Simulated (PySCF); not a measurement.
Several orderings of computed values.

Each SMILES stands for a single optimised conformer of the isolated species, non-relativistic unless stated; the electronic structure was computed with PySCF and density fitting.

Dipoles, sizes and rotational constants follow the conformer. The torsions of the flexible species, by atom-mapped SMILES:
- `[CH3:1][CH2:2][c:3]1[cH:4][n:5][n:6]([SiH3:7])[n:8]1`: C1–C2–C3–C4 86°
- `[CH3:1][CH2:2][P@@:3](=[O:4])([O-:5])[CH2:6][CH2:7][C:8]([F:9])([F:10])[F:11]`: C1–C2–P3–O4 -67°, C2–P3–C6–C7 180°, P3–C6–C7–C8 180°, C6–C7–C8–F9 60°
- `[CH3:1][CH2:2][CH2:3][c:4]1[cH:5][cH:6][cH:7][c:8]([O-:9])[cH:10]1`: C1–C2–C3–C4 66°, C2–C3–C4–C5 -101°
- `[CH2:1]=[CH:2][P@@:3]([CH3:4])(=[O:5])[N:6]([SiH3:7])[SiH3:8]`: C1–C2–P3–C4 -123°, C2–P3–N6–Si7 -109°
- `[CH3:1][CH2:2]/[C:3](=[CH:4]\[SiH2:5][O:6][CH3:7])[SiH2:8][Cl:9]`: C1–C2–C3–C4 95°, C3–C4–Si5–O6 -61°, C4–Si5–O6–C7 180°, C2–C3–Si8–Cl9 -92°
- `[CH3:1][CH2:2][O:3]/[C:4](=[CH:5]\[SiH3:6])[SiH2:7][CH2:8][Cl:9]`: C1–C2–O3–C4 178°, C2–O3–C4–C5 166°, O3–C4–Si7–C8 -179°, C4–Si7–C8–Cl9 -67°
- `[CH3:1][CH:2]([CH3:3])[P:4]([PH3+:5])[CH:6]([CH3:7])[CH3:8]`: C1–C2–P4–P5 65°, C2–P4–C6–C7 -50°

The conformers of `CCC[C@@H]1C[SiH2]O[Si@@H]1Cl` and `CCCC[P@@H+](C)CP` aren't listed.

Question: Rank by smallest rotational constant, highest first (GFN2-xTB).
A. `C1=CC[C]2OCCC2=C1` [radical]
B. `[SiH3]n1ncc(n1)CC`
C. `CCCC1=CC=CC([O-])=C1`
D. `c1cc2sccc2s1`
E. `CC[P@@](=O)([O-])CCC(F)(F)F`

Answer: A (1.084 GHz), D (0.958 GHz), B (0.851 GHz), C (0.741 GHz), E (0.397 GHz).

Q: By how much do the two ends of that ranking differ?

A: By 0.687 GHz, between `C1=CC[C]2OCCC2=C1` [doublet state] and `CC[P@@](=O)([O-])CCC(F)(F)F`.

Question: Rank by dipole moment, highest first (PBE0/pcSseg-1 at GFN2-xTB geometries).
A. `CC/C(=C\[SiH2]OC)[SiH2]Cl`
B. `C=C[P@@](C)(=O)N([SiH3])[SiH3]`
C. `c1cc2sccc2s1`
D. `CCO/C(=C\[SiH3])[SiH2]CCl`
E. `CCc1cnn([SiH3])n1`

Answer: B (3.31 D), D (3.04 D), A (2.70 D), E (0.42 D), C (0.00 D).

Q: Give the two extremes of that set in atomic units.

A: `c1cc2sccc2s1`: 0.00 au; `C=C[P@@](C)(=O)N([SiH3])[SiH3]`: 1.30 au.

Question: Rank by HOMO–LUMO gap, lowest first (PBE0/pcSseg-1 at GFN2-xTB geometries).
A. `CCCC[P@@H+](C)CP`
B. `CC/C(=C\[SiH2]OC)[SiH2]Cl`
C. `c1cc2sccc2s1`
D. `CCO/C([SiH2]CCl)=C\[SiH3]`
E. `CCC[C@@H]1C[SiH2]O[Si@@H]1Cl`
F. `C=C[P@@](C)(=O)N([SiH3])[SiH3]`
G. `CCc1cnn([SiH3])n1`

Answer: C (5.51 eV), D (6.21 eV), B (6.61 eV), F (6.98 eV), G (7.27 eV), A (7.59 eV), E (8.55 eV).

Q: Give the two extremes of that set in kcal/mol.

A: `c1cc2sccc2s1`: 127 kcal/mol; `CCC[C@@H]1C[SiH2]O[Si@@H]1Cl`: 197 kcal/mol.

Question: Rank by HOMO energy, highest first (PBE0/pcSseg-1 at GFN2-xTB geometries).
A. `c1cc2sccc2s1`
B. `C(CC)[C@@H]1C[SiH2]O[Si@@H]1Cl`
C. `CCc1cnn([SiH3])n1`
D. `CC(C)P(C(C)C)[PH3+]`
E. `C[P@H+](CCCC)CP`
F. `CC/C(=C\[SiH2]OC)[SiH2]Cl`
G. `CCO/C(=C\[SiH3])[SiH2]CCl`

Answer: A (-6.39 eV), G (-6.79 eV), C (-7.49 eV), F (-7.79 eV), B (-8.16 eV), E (-11.62 eV), D (-11.78 eV).

Run times: 11 timed runs behind this (inputs of 12 to 25 atoms) needed 19 s to 3.7 min of wall time each (median 66 s), on one thread of various Arm Neoverse and Intel Xeon processors (where recorded). Some hosts were shared with other jobs, which can slow a run.
